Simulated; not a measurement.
Job for the program: U-wB97X-V/cc-pV(T+d)Z on AlCl, a point of a bond scan (R = 8.641 Å). Files ending in .json are basis or fitting sets from the Basis Set Exchange.

Input:
```yaml
crystal:
  periodic: [false, false, false]
  atoms:
    - {symbol: Al, position_ang: [-0.00000000, -0.00000000, -1.22410432]}
    - {symbol: Cl, position_ang: [0.00000000, 0.00000000, 7.41663208]}
basis:
  gaussian:
    orbitals: cc-pV_T+d_Z.json
hamiltonian:
  xc: {name: wB97X-V}
magnetization: {spin_polarized: true, initial_magnetization: 0}
```

The log:

```
WARN dft: RAYON_NUM_THREADS=1 ignored (pool sized by the plan → 1); use --threads N
Functional definition: wB97X-V
integrals: 0.02 GiB planned
617 factors; their error is unknown
integrals: 0.05 GiB planned
103 factors; integrals over basis functions are off by at most 1.6e-4 eV
mean field: 0.30 GiB planned
mean field evaluation 1: about -19110.7984 eV, gradient 1.6e1 eV
mean field evaluation 2: about -18866.6771 eV, gradient 6.9e1 eV
mean field evaluation 4: about -19112.4866 eV, gradient 1.2e0 eV
mean field evaluation 8: about -19112.6618 eV, gradient 1.1e0 eV
mean field evaluation 16: about -19113.4670 eV, gradient 3.4e-1 eV
mean field evaluation 32: about -19112.8255 eV, gradient 2.1e0 eV
mean field evaluation 64: about -19113.4768 eV, gradient 7.1e-2 eV
mean field evaluation 96: about -19113.4771 eV, gradient 1.1e-2 eV
mean field -19113.47703482 eV, -702.4073254495 hartree, gradient 8.7e-6 eV, S^2 1.008189; 6 other end points of the search recorded, 0 dependent functions left out
reference -19113.47703455 eV, -702.4073254397 hartree; 15, 15 occupied and 63, 63 virtual orbitals, 617 factors
Total energy: -19113.47703455 eV, -702.4073254397 hartree
```

The run converged. Its determinant has ⟨S²⟩ = 1.01, a mixture of spin states.

Cost: very roughly 14 core-seconds.
